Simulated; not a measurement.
Match the barriers

Saddle point of CH₂OS₂, closed shell (CH₂OS₂ ([O][C]([SH])[SH]) → CH₂OS₂ ([OH][C]([S])[SH]); bonds formed: H1–O5; bonds broken: H1–S2), PBE0-D4/def2-TZVP structure:

```
6
angstrom
H 1.3495 0.6050 0.8176
S 1.4584 0.8575 -0.8020
C 0.1093 0.0734 -0.1357
S -1.2380 -0.5201 -1.0381
O 0.2129 -0.0243 1.1202
H -1.8922 -0.9913 0.0380
```

Computed with an electronic-structure code (basis: def2-TZVPP, with def2-QZVPP for the basis limit); correlated methods freeze the cores. Extrapolation: Hartree–Fock as exp(−7.88 √X), correlation as X^−2.97. Four methods, as single points on the PBE0-D4 structures, gave these electronic barriers from the start structure: 96.2, 129.1, 155.9, 190.7 kJ/mol.

(1) The methods were, in alphabetical order, BHLYP-D4, HF, PBE0-D4, SPW92. Which gave which? (A judgement: the text doesn't fix the answer.)

The T1 diagnostic stays at or below 0.020.

## Answers

(1) Computed: SPW92 96.2; PBE0-D4 129.1; BHLYP-D4 155.9; HF 190.7 kJ/mol. For comparison, CCSD(T) at an estimated basis limit (MP2 extrapolated from triple and quadruple zeta, plus CCSD(T) − MP2 in triple zeta) gives 135.1 kJ/mol.

Labels in which every atom is bracketed show which atoms are joined, not bond orders.

For scale, one of the runs: CCSD(T)/def2-TZVPP, 174 basis functions, launched by `dft run in.yaml --threads 2 --pin off --events-out ev --progress --plain --max-ram 4352MiB`. The run took 39 s on 2 CPU threads of an Arm Neoverse V1 (shared host), with 1.5 GiB of host memory at its peak.
